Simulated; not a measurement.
Consider the formal hydrolysis of a C–C bond: `CC/C(O)=C/F` + H₂O → `OC(O)=CF` + `CC`.

Isolated molecules relaxed with PBE0-D4/def2-TZVP; ΔE leaves out vibrations. CCSD(T)/CBS adds triple-zeta CCSD(T) − MP2 to the extrapolated MP2 energy (def2 sets, frozen cores). This one scheme is used for every species. DFT in def2-TZVPP. HSE06 is defined as in plane-wave codes. One conformer a species, not always the lowest.

**Question.** Is it downhill or uphill in electronic energy at CCSD(T)/CBS, and by how much? (Best estimate.)

**Answer.** Computed: Uphill: ΔE = +47.0 kJ/mol.

**Question.** What do these levels give: BHLYP-D4, CAM-B3LYP-D4, HSE06, RPA@PBE/def2-TZVPP, MP2/def2-SVP, MP2/def2-TZVPP? (Estimate.)

**Answer.** The program gave: BHLYP-D4 32.0, CAM-B3LYP-D4 29.7, HSE06 28.3, RPA@PBE/def2-TZVPP 39.3, MP2/def2-SVP 28.1, MP2/def2-TZVPP 47.9 kJ/mol.

Largest T1 diagnostic among the species: 0.013.

From BLYP to BHLYP (50 % exact exchange), in def2-TZVPP and without D4, ΔE moves by +4.5 kJ/mol. The D4 term adds +7.3 kJ/mol with B3LYP and +4.2 kJ/mol with PBE0; it sums over pairs of atoms, weighted by their polarisabilities, and B3LYP, whose exchange is more repulsive, gets the larger term.

B3LYP here is the variant with VWN-RPA as its local correlation; programs differ in this.

Wall times of runs on species here (3 to 13 atoms): PBE0-D4/def2-TZVPP single point (4 runs), 0.2 to 2.7 s each; PBE0-D4/def2-TZVP vibrational analysis (4 runs), 0.8 s to 3.7 min each. They ran on 2 to 4 threads of Intel Xeon Platinum 8581C (where recorded). Some hosts were shared with other jobs. The program was a development build.
